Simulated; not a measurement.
Input file:

```yaml
crystal:
  periodic: [false, false, false]
  atoms:
    - {symbol: Ge, position_ang: [0.000056, -0.391153, 2.528569]}
    - {symbol: B, position_ang: [-0.000225, -0.315823, 0.552398]}
    - {symbol: Ge, position_ang: [0.000052, -0.441487, -1.487463]}
    - {symbol: H, position_ang: [0.000117, 1.148462, -1.593503]}
basis:
  gaussian: {orbitals: cc-pVDZ}
magnetization: {spin_polarized: false, initial_magnetization: 4}
hamiltonian: {xc: {name: PBE}}
correlation: {method: ccsd, electrons: outside_noble_gas}
scf: {lower_state_search: off}
```

```sh
$ dft run in.yaml --threads 1 --pin off --events-out ev --progress --plain --max-ram 2393MiB
```

Question: Roughly how long does this take on 1 thread of Arm Neoverse V2, shared host, and how much host memory?

Answer: 3.6 s wall and 0.23 GiB.

```
these checks for a lower state are left out or cut short: stability, starts, cluster_reference, orbital_swaps, neighbouring_geometries, increment
833 factors; integrals over basis functions are off by at most 1.1e-3 eV
mean field evaluation 1: about -113701.6028 eV, gradient 2.3e1 eV
mean field evaluation 2: about -113701.5999 eV, gradient 2.3e1 eV
mean field evaluation 4: about -113704.0283 eV, gradient 6.2e0 eV
mean field evaluation 8: about -113704.2966 eV, gradient 1.5e-1 eV
mean field evaluation 16: about -113704.2967 eV, gradient 5.2e-5 eV
mean field -113704.29671870 eV, -4178.5558328718 hartree, gradient 1.2e-6 eV, S^2 6.000000; 0 other end points of the search recorded, 0 dependent functions left out
29 core orbitals not correlated: weight in the atoms' cores, before any rotation towards them, 0.999 or more for the frozen orbitals, at most 0.000 for the correlated occupied ones
reference -113627.54055840 eV, -4175.7350960078 hartree; 8, 4 occupied and 36, 40 virtual orbitals, 833 factors
second order -6.04014760 eV of doubles, -0.45454726 eV of singles
cycle   1  -6.77437806 eV  change   -2.9e-1 eV  update   1.0e-1
cycle   2  -7.02113905 eV  change   -2.5e-1 eV  update   4.2e-2
cycle   3  -7.11563042 eV  change   -9.4e-2 eV  update   1.7e-2
cycle   4  -7.12072643 eV  change   -5.1e-3 eV  update   8.9e-3
cycle   5  -7.12365283 eV  change   -2.9e-3 eV  update   6.0e-3
cycle   6  -7.12555059 eV  change   -1.9e-3 eV  update   4.3e-3
cycle   7  -7.12643205 eV  change   -8.8e-4 eV  update   2.4e-3
cycle   8  -7.12790606 eV  change   -1.5e-3 eV  update   1.3e-3
cycle   9  -7.12787173 eV  change    3.4e-5 eV  update   6.1e-4
cycle  10  -7.12779856 eV  change    7.3e-5 eV  update   3.4e-4
cycle  11  -7.12796432 eV  change   -1.7e-4 eV  update   1.9e-4
cycle  12  -7.12792238 eV  change    4.2e-5 eV  update   1.1e-4
cycle  13  -7.12800167 eV  change   -7.9e-5 eV  update   5.6e-5
cycle  14  -7.12798066 eV  change    2.1e-5 eV  update   2.7e-5
cycle  15  -7.12798462 eV  change   -4.0e-6 eV  update   1.3e-5
Total energy: -113634.66854301 eV, -4175.9970446109 hartree
Checks for a lower state left out: stability, starts, cluster_reference, orbital_swaps, neighbouring_geometries, increment
```
